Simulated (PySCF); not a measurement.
One ligand changed at a time: Mo(CO)5L. All species are isolated molecules in the gas phase. One relaxed conformer stands for each flexible species; it need not be the lowest. Multiplicities are imposed; where one is given, others were not computed. Strings in code marks are SMILES.

Computed with PBE-D3(BJ)/def2-TZVP // BP86-D3(BJ)/def2-SVP run with PySCF 2.14.0. All candidates: neutral, multiplicity 1. 

The HOMO is -6.70 eV, the LUMO comes out as -1.04 eV and the HOMO–LUMO gap comes out as 5.66 eV.

Name which member has these values.
A. `CSC`
B. [Mo(CO)5(CNH)]
C. `C#N`
D. `C=C`

D, `C=C`. The others give `CSC`: -5.05 eV, -0.10 eV, 4.95 eV; `C#N`: -8.92 eV, -1.05 eV, 7.87 eV; [Mo(CO)5(CNH)]: -5.93 eV, -2.52 eV, 3.41 eV
